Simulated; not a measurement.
Input (B3LYP-D3(BJ)/def2-TZVP):

Input:
```yaml
crystal:
  periodic: [false, false, false]
  atoms:
    - {symbol: C, position_ang: [1.28379497, 0.38705941, 0.02176574]}
    - {symbol: C, position_ang: [0.04234825, 0.87126750, 0.00083128]}
    - {symbol: H, position_ang: [1.60746260, -0.69943427, 0.04235182]}
    - {symbol: H, position_ang: [2.15547301, 1.05740028, 0.02013052]}
    - {symbol: C, position_ang: [-1.03339719, -0.21971585, 0.00753500]}
    - {symbol: H, position_ang: [-0.66081892, -1.27233145, 0.02404914]}
    - {symbol: H, position_ang: [-1.69046866, -0.10121374, 0.88312889]}
    - {symbol: H, position_ang: [-1.67873942, -0.12453437, -0.87959428]}
basis:
  gaussian:
    orbitals: def2-TZVP
hamiltonian:
  xc: b3lyp
  dispersion: d3bj
total_charge: -1
relax: {f_tol: 0.002, max_steps: 150}
```

Output:

```
Functional definition: B3LYP
integrals: 0.03 GiB planned
760 factors; their error is unknown
mean field: 0.37 GiB planned
mean field evaluation 1: about -3187.4089 eV, gradient 4.0e1 eV
mean field evaluation 2: about -3181.2034 eV, gradient 6.0e1 eV
mean field evaluation 4: about -3191.6011 eV, gradient 4.7e0 eV
mean field evaluation 8: about -3191.6416 eV, gradient 4.3e-1 eV
mean field evaluation 16: about -3191.6419 eV, gradient 1.3e-5 eV
mean field -3191.64191126 eV, -117.2906768662 hartree, gradient 1.3e-5 eV, S^2 0.000000; 0 other end points of the search recorded, 0 dependent functions left out
the calculation of the forces begins
reference -3191.64213796 eV, -117.2906851974 hartree; 12, 12 occupied and 111, 111 virtual orbitals, 760 factors
relax step   1: F+E_penalty+E_count = -3191.83182782 eV  Δ(F+E_penalty+E_count) = +0.000e0 eV  max|allowed force component| = 1.016e0 eV/Å  Δτ_max = 0.0000 Å  (27 SCF iters, accepted)
these checks for a lower state are left out or cut short: starts, cluster_reference, orbital_swaps, neighbouring_geometries, increment
integrals: 0.03 GiB planned
760 factors; their error is unknown
mean field: 0.37 GiB planned
mean field -3191.66114333 eV, -117.2913836318 hartree, gradient 1.9e-5 eV, S^2 0.000000; 0 other end points of the search recorded, 0 dependent functions left out
the calculation of the forces begins
reference -3191.66137102 eV, -117.2913919990 hartree; 12, 12 occupied and 111, 111 virtual orbitals, 760 factors
relax step   2: F+E_penalty+E_count = -3191.85106442 eV  Δ(F+E_penalty+E_count) = -1.924e-2 eV  max|allowed force component| = 3.886e-1 eV/Å  Δτ_max = 0.0239 Å  (31 SCF iters, accepted)
these checks for a lower state are left out or cut short: starts, cluster_reference, orbital_swaps, neighbouring_geometries, increment
integrals: 0.03 GiB planned
760 factors; their error is unknown
mean field: 0.37 GiB planned
mean field -3191.66582891 eV, -117.2915558237 hartree, gradient 1.9e-5 eV, S^2 0.000000; 0 other end points of the search recorded, 0 dependent functions left out
the calculation of the forces begins
reference -3191.66605629 eV, -117.2915641799 hartree; 12, 12 occupied and 111, 111 virtual orbitals, 760 factors
relax step   3: F+E_penalty+E_count = -3191.85643898 eV  Δ(F+E_penalty+E_count) = -5.375e-3 eV  max|allowed force component| = 4.622e-2 eV/Å  Δτ_max = 0.0438 Å  (31 SCF iters, accepted)
these checks for a lower state are left out or cut short: starts, cluster_reference, orbital_swaps, neighbouring_geometries, increment
integrals: 0.03 GiB planned
760 factors; their error is unknown
mean field: 0.37 GiB planned
mean field evaluation 32: about -3191.6744 eV, gradient 1.2e-3 eV
mean field -3191.66585410 eV, -117.2915567492 hartree, gradient 1.9e-5 eV, S^2 0.000000; 0 other end points of the search recorded, 0 dependent functions left out
the calculation of the forces begins
reference -3191.66608185 eV, -117.2915651190 hartree; 12, 12 occupied and 111, 111 virtual orbitals, 760 factors
relax step   4: F+E_penalty+E_count = -3191.85629699 eV  Δ(F+E_penalty+E_count) = +1.420e-4 eV  max|allowed force component| = 6.394e-2 eV/Å  Δτ_max = 0.0099 Å  (31 SCF iters, rejected (line search))
these checks for a lower state are left out or cut short: starts, cluster_reference, orbital_swaps, neighbouring_geometries, increment
integrals: 0.03 GiB planned
760 factors; their error is unknown
mean field: 0.37 GiB planned
mean field -3191.66618976 eV, -117.2915690848 hartree, gradient 1.9e-5 eV, S^2 0.000000; 0 other end points of the search recorded, 0 dependent functions left out
the calculation of the forces begins
reference -3191.66641747 eV, -117.2915774528 hartree; 12, 12 occupied and 111, 111 virtual orbitals, 760 factors
relax step   5: F+E_penalty+E_count = -3191.85665408 eV  Δ(F+E_penalty+E_count) = -2.151e-4 eV  max|allowed force component| = 4.580e-3 eV/Å  Δτ_max = 0.0049 Å  (32 SCF iters, accepted)
these checks for a lower state are left out or cut short: starts, cluster_reference, orbital_swaps, neighbouring_geometries, increment
integrals: 0.03 GiB planned
760 factors; their error is unknown
mean field: 0.37 GiB planned
mean field -3191.66619784 eV, -117.2915693814 hartree, gradient 1.9e-5 eV, S^2 0.000000; 0 other end points of the search recorded, 0 dependent functions left out
the calculation of the forces begins
reference -3191.66642556 eV, -117.2915777500 hartree; 12, 12 occupied and 111, 111 virtual orbitals, 760 factors
relax step   6: F+E_penalty+E_count = -3191.85665574 eV  Δ(F+E_penalty+E_count) = -1.660e-6 eV  max|allowed force component| = 1.378e-3 eV/Å  Δτ_max = 0.0003 Å  (32 SCF iters, accepted)
integrals: 0.03 GiB planned
760 factors; their error is unknown
mean field: 0.37 GiB planned
mean field evaluation 64: about -3191.6744 eV, gradient 3.7e-1 eV
mean field -3191.66619784 eV, -117.2915693814 hartree, gradient 1.9e-5 eV, S^2 0.000000; 1 other end points of the search recorded, 0 dependent functions left out
the calculation of the forces begins
reference -3191.66642556 eV, -117.2915777500 hartree; 12, 12 occupied and 111, 111 virtual orbitals, 760 factors
Total energy: -3191.85688346 eV, -117.2985769489 hartree
Atom 0 at     1.293379     0.396489     0.021307 Å, force     0.001208    -0.000459     0.000396 eV/Å
Atom 1 at     0.036547     0.867265     0.002970 Å, force     0.000799     0.000331    -0.000829 eV/Å
Atom 2 at     1.545753    -0.690167     0.039139 Å, force    -0.000613    -0.000336    -0.000532 eV/Å
Atom 3 at     2.174053     1.046522     0.020319 Å, force    -0.000804     0.000803     0.000280 eV/Å
Atom 4 at    -1.023984    -0.215832     0.008240 Å, force    -0.001378    -0.000194     0.000542 eV/Å
Atom 5 at    -0.629627    -1.264841     0.026237 Å, force     0.000219    -0.000367     0.000033 eV/Å
Atom 6 at    -1.693067    -0.108450     0.874318 Å, force     0.000013     0.000078     0.000041 eV/Å
Atom 7 at    -1.677399    -0.132488    -0.872331 Å, force     0.000556     0.000144     0.000068 eV/Å
Dipole moment:    -0.166618    -0.499160     0.005492 e Å
```
